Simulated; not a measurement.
Chalcopyrite AgAlSe2, treated with PBE-D3(BJ) (PAW).

Run with plane-wave cutoff 520 eV, 8×8×8 k mesh, Fermi–Dirac smearing 0.01 eV, no spin polarisation, scalar-relativistic PAW data made under PBE.

Shape and atoms are relaxed at each volume.

Pressure at four volumes; x = ln(V/24.224 Å³). One pressure is withheld.

```csv
V (Å³/atom),x,P (GPa)
23.255,-0.0408,?
23.739,-0.0202,1.25
24.224,0.0000,-0.01
25.193,0.0392,-2.13
```

### Question
Pass a parabola P(x) through the three rows shown, estimate the bulk modulus and its pressure derivative near zero pressure, and predict the withheld pressure.

### Answer
Slopes between the rows: (-0.01 − (1.25))/(0.0000 − (-0.0202)) = -62.38 and (-2.13 − (-0.01))/(0.0392 − (0.0000)) = -54.08 GPa. Their difference over the span 0.0594 is c = 8.30/0.0594 = 139.7 GPa, so P(x) = 1.25 + (-62.38)(x − (-0.0202)) + 139.7 (x − (-0.0202))(x − (0.0000)). At the middle row B = −dP/dx = −[-62.38 + 139.7 × 0.0202] = 59.6 GPa, and B′ = dB/dP = 2c/B = 4.7. At x = -0.0408 the parabola gives 2.65 GPa; the run gives 2.65 GPa. The Birch–Murnaghan fit to the energies at all volumes has B0 = 59.4 GPa and B′ = 4.6.

Note: the bulk modulus comes from volumes at which shape and atoms were relaxed.

The program is an electronic-structure code.
